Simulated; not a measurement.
A nudged elastic band was laid between two geometries of H₄Si (5 atoms, charge 0, multiplicity 1).

Computed with RKS PBE0-D4/def2-TZVP.

* movable images: 5
* climbing image: yes
* spring: 5.0 eV/Å²
* optimiser: quadratic models (default)
* start path: through a guess of the saddle point
* force threshold: 0.03 eV/Å
* iteration limit: 60
* end points: relaxed

Initial state:

```xyz
5
Properties=species:S:1:pos:R:3
Si 0.241 0.000 0.171
H 0.241 0.000 1.655
H 1.641 0.000 -0.324
H -0.459 1.212 -0.324
H -0.459 -1.212 -0.324
```

Final state:

```xyz
5
Properties=species:S:1:pos:R:3
Si 0.235 0.000 -0.696
H 0.692 0.000 1.047
H 1.385 0.000 0.591
H -0.553 1.117 -0.044
H -0.553 -1.117 -0.044
```

Question: Which bonds break or form, and what moves?

Answer: Bonds formed: H2–H3.

Question: Give the energies along the band, and the barrier.

Answer: The forces met the threshold. The highest image is number 5 of 0 to 6, 2.44 eV above the first end and 0.21 eV above the last; the last end lies 2.23 eV above the first. A vibrational analysis at the climbing image gives one clearly imaginary mode, 1108i cm⁻¹: a first-order saddle point.

```csv
image,path coordinate (Å),energy (eV),H2–H3 (Å)
0,0.00,0.00,2.42
1,0.26,0.17,2.18
2,0.51,0.69,1.92
3,0.77,1.45,1.67
4,1.02,2.16,1.42
5,1.28,2.44,1.15
6,1.64,2.23,0.83
```

Question: What is the geometry of the highest image?

Answer: 
```xyz
5
Properties=species:S:1:pos:R:3
Si 0.240 0.000 -0.479
H 0.565 0.000 1.124
H 1.473 0.000 0.419
H -0.536 1.214 -0.105
H -0.536 -1.214 -0.105
```

Question: What are the harmonic wavenumbers there?

Answer: 1108i, 724, 749, 966, 1026, 1730, 2145, 2212, 2234 cm⁻¹.

Run time: 27 s on 1 thread of Arm Neoverse V2, on a shared host, peak memory 0.096 GiB.
